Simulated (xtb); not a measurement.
xtb input:

```bash
xtb mol.xyz --gfn 2 --sp --chrg 1 --uhf 0
```
mol.xyz:
```
2

N     -0.00000000    -0.00000000    -0.61062679
O      0.00000000     0.00000000     0.53429844
```

Which total energy does the run end on?

-6.27285 Eh (GFN2-xTB).

This state (charge 1, singlet) is run at the relaxed geometry of the species with charge 0 and multiplicity 2.
